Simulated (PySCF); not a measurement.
**BCl (SMILES [B]Cl) at FCI/STO-6G**

What is the vertical ionisation energy of BCl at FCI/STO-6G? Input form: a Python script.

The calculation is run with PySCF 2.14.0.

12 further runs of the same task are left out: 2 that didn't finish, 10 set aside as unsound or not needed.

## (1) Starting point

The species is BCl (2 atoms), meant as a singlet with charge 0. As SMILES, `[B]Cl`. Geometry: relaxed at GFN2-xTB.

Bond lengths: B1–Cl2 1.579 Å.

## (2) The energy at FCI/STO-6G

File calc.py:

```python
from pyscf import gto, scf, mcscf
from pyscf import fci

mol = gto.M(
    atom='''
B        0.000000       0.000000       0.000000
Cl       0.000000       0.000000       1.578530
''',
    charge=0,
    basis='sto-6g',
    spin=0,
    verbose=3,
    max_memory=1860,
)

mf = scf.RHF(mol)
mf.conv_tol = 1e-10
mf.kernel()
if not mf.converged:
    mf = mf.newton().run(mf.mo_coeff, mf.mo_occ)

cas = mcscf.CASCI(mf, mf.mo_coeff.shape[-1] - 6, (mol.nelec[0] - 6, mol.nelec[1] - 6))  # full CI above the frozen core
cas.fcisolver = fci.direct_spin0.FCI(mol)  # even spin states alone
cas.kernel()
print('<S^2> = %.4f' % cas.fcisolver.spin_square(cas.ci, cas.ncas, cas.nelecas)[0])
energy = cas.e_tot
print('E = %.10f Eh' % energy)
```

Command:

```bash
$ OMP_NUM_THREADS=1 python calc.py
```

The program printed:

```text
converged SCF energy = -482.477615550622
CASCI E = -482.541496689550  E(CI) = -24.1733889893782  S^2 = 0.0000000
<S^2> = 0.0000
E = -482.5414966895 Eh
```

It took 0.84 s on 1 thread of Arm Neoverse V1, shared host; peak memory 0.12 GiB.

## (3) The doublet cation at the same level

File job.py:

```python
from pyscf import gto, mcscf

system = gto.M(
    atom='''
B      0.000000     0.000000     0.000000
Cl     0.000000     0.000000     2.982989
''',
    verbose=3,
    charge=1,
    unit='bohr',
    spin=1,
    max_memory=1860,
    basis='sto-6g',
)

mf = system.ROHF()
mf.conv_tol = 1e-10
mf.kernel()
if not mf.converged:
    mf = mf.newton().run(mf.mo_coeff, mf.mo_occ)

cas = mcscf.CASCI(mf, mf.mo_coeff.shape[-1] - 6, (system.nelec[0] - 6, system.nelec[1] - 6))  # full CI above the frozen core
cas.fix_spin_(ss=0.75)
cas.kernel()
e_final = cas.e_tot
print('E = %.10f Eh' % e_final)
```

Command:

```bash
$ OMP_NUM_THREADS=1 python job.py
```

The program printed:

```text
converged SCF energy = -482.226217822246
CASCI E = -482.285724037780  E(CI) = -23.9165268112263  S^2 = 0.7500000
E = -482.2857240378 Eh
```

It took 0.95 s on 1 thread of Arm Neoverse V1, shared host; peak memory 0.12 GiB.

## (4) What came out

Level: FCI/STO-6G, 6 core orbitals frozen.

```
                                                   quantity          value
                                  singlet BCl: total energy  -482.54150 Eh
          singlet BCl: dipole moment (Hartree–Fock density)         0.53 D
           singlet BCl: HOMO energy (Hartree–Fock orbitals)       -7.74 eV
           singlet BCl: LUMO energy (Hartree–Fock orbitals)        6.97 eV
         singlet BCl: HOMO–LUMO gap (Hartree–Fock orbitals)       14.72 eV
   singlet BCl: correlation energy (6 core orbitals frozen)      -63.9 mEh
                               doublet cation: total energy  -482.28572 Eh
doublet cation: correlation energy (6 core orbitals frozen)      -59.5 mEh
         vertical ionisation energy (to the doublet cation)       6.960 eV
```

What this shows: Removing an electron at fixed nuclei costs 6.96 eV (672 kJ/mol). In a minimal basis such a difference can be off by several eV, whatever the method.
